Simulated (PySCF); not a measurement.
Cartesian coordinates (Å):
```xyz
3

N      0.0000     0.4444     0.0000
H     -0.8046    -0.2220     0.0000
H      0.8046    -0.2219     0.0000
```
Charge 0, spin multiplicity 2.

Q: What is the computed highest occupied spin orbital, total energy and dipole moment (B3LYP-D3(BJ)/def2-TZVP // TPSS-D3(BJ)/def2-SVP (PySCF))?

A: 
highest occupied spin orbital: -8.54 eV
total energy: -1521.25 eV
dipole moment: 1.95 D
